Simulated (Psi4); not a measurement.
**HF/STO-3G run of C3H6O (SMILES C1COC1)**

Aim: the vertical ionisation energy of C3H6O at HF/STO-3G, from 2 runs. 

The results are computed with Psi4 1.11.

1 further run of the same task is left out (set aside as unsound or not needed).

### 1 The molecule

The species is C3H6O (10 atoms), meant as a singlet with charge 0. SMILES: `C1COC1`. Geometry: relaxed at PBE0-D4/def2-TZVP.

Bond lengths: C1–C2 1.532 Å, C2–O3 1.434 Å, C1–C4 1.532 Å, O3–C4 1.434 Å, C1–H5 1.089 Å, C1–H6 1.089 Å, C2–H7 1.095 Å, C2–H8 1.095 Å, C4–H9 1.095 Å, C4–H10 1.095 Å. Some angles: C1–C2–O3 91.9°, C2–C1–C4 84.4°, C2–O3–C4 91.7°, C1–C4–O3 91.9°, C1–C2–H7 115.7°, C1–C2–H8 115.8°, O3–C2–H7 111.7°, O3–C2–H8 111.8°, C2–C1–H5 115.3°, C2–C1–H6 115.5°.

### 2 A single-point energy at HF/STO-3G

File calc.dat:

```
memory 1.6 GB

molecule {
  0 1
  C
  C 1 R2
  O 2 R3 1 A3
  C 3 R4 2 A4 1 D4
  H 1 R5 2 A5 3 D5
  H 1 R6 5 A6 4 D6
  H 2 R7 3 A7 4 D7
  H 2 R8 7 A8 3 D8
  H 4 R9 3 A9 2 D9
  H 4 R10 9 A10 3 D10

  R2 = 1.531559
  R3 = 1.433955
  A3 = 91.92341
  R4 = 1.433956
  A4 = 91.71893
  D4 = 0.66949
  R5 = 1.08905
  A5 = 115.25435
  D5 = 114.70598
  R6 = 1.089007
  A6 = 109.31838
  D6 = 132.01987
  R7 = 1.094993
  A7 = 111.74594
  D7 = -118.01098
  R8 = 1.094769
  A8 = 108.96611
  D8 = 124.01948
  R9 = 1.094982
  A9 = 111.7463
  D9 = 118.00979
  R10 = 1.094773
  A10 = 108.96805
  D10 = -124.02123
  symmetry c1
}

set basis STO-3G
set puream true
set e_convergence 1e-09
set d_convergence 1e-08
set scf_type pk

energy("hf")
```

Command:

```sh
$ psi4 -i calc.dat -o calc.out -n 1
```

calc.out:

```text
[...]
  Running in c1 symmetry.
[...]
  Nuclear repulsion =  128.774418385343807
[...]
  Multiplicity = 1
[...]
  Nalpha       = 16
  Nbeta        = 16
[...]
    Number of basis functions: 26
[...]
   @RHF iter   1:  -189.45654832639195   -3.08317e+00   1.24387e-02 ADIIS/DIIS
[...]
   @RHF iter   9:  -189.53199463788667   -1.19371e-12   8.52778e-09 DIIS
[...]
    Orbital Energies [Eh]
    ---------------------
    Doubly Occupied:
       1A    -20.253330     2A    -11.088782     3A    -11.088554
       4A    -11.055544     5A     -1.320011     6A     -0.969498
       7A     -0.890983     8A     -0.733187     9A     -0.651038
      10A     -0.615692    11A     -0.528706    12A     -0.522748
      13A     -0.496262    14A     -0.424557    15A     -0.373518
      16A     -0.326415
[...]
  @RHF Final Energy:  -189.53199463788667
   => Energetics <=
    Nuclear Repulsion Energy =            128.7744183853438074
    One-Electron Energy =                -513.9351707508440086
    Two-Electron Energy =                 195.6287577276135607
    Total Energy =                       -189.5319946378866689
[...]
 Multipole Moments:
 ------------------------------------------------------------------------------------
     Multipole            Electronic (a.u.)      Nuclear  (a.u.)        Total (a.u.)
 ------------------------------------------------------------------------------------
 L = 1.  Multiply by 2.5417464519 to convert [e a0] to [Debye]
 Dipole X            :         -0.0141822            0.0186752            0.0044930
 Dipole Y            :         -1.5551866            1.9864777            0.4312911
 Dipole Z            :          1.7140278           -2.1893714           -0.4753436
 Magnitude           :                                                    0.6418596
[...]
```

It took 3.6 s on 1 thread of Intel Xeon at 2.70GHz, shared host; peak memory 0.18 GiB.

### 3 The doublet cation: energy and forces at UHF/STO-3G

File c3h6o.dat:

```
memory 1600 mb

molecule molecule1 {
  1 2
  C     -0.599130     0.517750    -0.075190
  C     -0.419380    -0.997090     0.061270
  O      1.008280    -0.871970     0.109830
  C      0.930030     0.555770     0.001820
  H     -1.025190     0.851830    -1.020120
  H     -1.121860     1.003500     0.747450
  H     -0.819130    -1.441330     0.978800
  H     -0.745780    -1.595590    -0.795340
  H      1.348230     1.052830     0.883310
  H      1.443940     0.924300    -0.891830
  symmetry c1
}

set basis STO-3G
set reference uhf
set puream true
set e_convergence 1e-09
set d_convergence 1e-08
set scf_type pk
set maxiter 100

e, wfn = gradient("scf", return_wfn=True)
```

Command:

```sh
$ psi4 c3h6o.dat c3h6o.out -n 1
```

c3h6o.out (excerpt; [...] marks lines left out):

```text
[...]
  Running in c1 symmetry.
[...]
  Nuclear repulsion =  128.774432063293631
[...]
  Multiplicity = 2
[...]
  Nalpha       = 16
  Nbeta        = 15
[...]
    Number of basis functions: 26
[...]
   @UHF iter   1:  -189.18533690046127   -2.81195e+00   1.28721e-02 DIIS/ADIIS
[...]
   @UHF iter  17:  -189.30583390627547   -3.12639e-13   4.32736e-09 DIIS
[...]
   @S^2 Observed:                7.603034313E-01
[...]
  @UHF Final Energy:  -189.30583390627547
   => Energetics <=
    Nuclear Repulsion Energy =            128.7744320632936308
    One-Electron Energy =                -503.3253516247738730
    Two-Electron Energy =                 185.2450856552047469
    Total Energy =                       -189.3058339062754669
  UHF NO Occupations:
  HONO-2 :   14  A 1.9980528
  HONO-1 :   15  A 1.9979739
[...]
 Multipole Moments:
 ------------------------------------------------------------------------------------
     Multipole            Electronic (a.u.)      Nuclear  (a.u.)        Total (a.u.)
 ------------------------------------------------------------------------------------
 L = 1.  Multiply by 2.5417464519 to convert [e a0] to [Debye]
 Dipole X            :          2.1906026           -2.2287680           -0.0381654
 Dipole Y            :         -1.8942745            1.9276437            0.0333693
 Dipole Z            :          0.2433565           -0.2378433            0.0055132
 Magnitude           :                                                    0.0509951
[...]
  -Total Gradient:
     Atom            X                  Y                   Z
    ------   -----------------  -----------------  -----------------
       1        0.013143434295    -0.011360413534     0.001872518214
       2        0.086220410682     0.016750634773     0.002529793379
       3       -0.058848493139     0.050881532007    -0.006684705002
       4       -0.004370763853    -0.087511463903     0.006533344321
       5       -0.002311349982     0.002015085885     0.000112207656
       6       -0.002390765963     0.002047622672    -0.000826852414
       7       -0.008236287091     0.005809788231    -0.005569517213
       8       -0.008432440112     0.006685826830     0.003849103942
       9       -0.007121040988     0.007096342309    -0.005625616079
      10       -0.007652703849     0.007585044730     0.003809723197
[...]
```

Run time: 3.9 s. Hardware: 1 thread of Intel Xeon at 2.70GHz, shared host; peak memory 0.18 GiB.

### 4 Summary of results

At HF/STO-3G:

| quantity | value |
| --- | --- |
| singlet C3H6O: total energy | -189.53199 Eh |
| singlet C3H6O: dipole moment | 1.63 D |
| singlet C3H6O: HOMO energy | -8.88 eV |
| singlet C3H6O: LUMO energy | 13.76 eV |
| singlet C3H6O: HOMO–LUMO gap | 22.65 eV |
| doublet cation: total energy | -189.30583 Eh |
| doublet cation: HOMO energy (highest over α and β) | -19.09 eV |
| doublet cation: LUMO energy (lowest over α and β) | -3.16 eV |
| doublet cation: ⟨S²⟩ | 0.760 |
| doublet cation: largest force on an atom | 4.518 eV/Å |
| vertical ionisation energy (to the doublet cation) | 6.154 eV |

**Reading.** Removing an electron at fixed nuclei costs 6.15 eV (142 kcal/mol). The negative HOMO energy of the first species, 8.88 eV, lies 2.73 eV above that difference. In a minimal basis such a difference can be off by several eV, whatever the method.
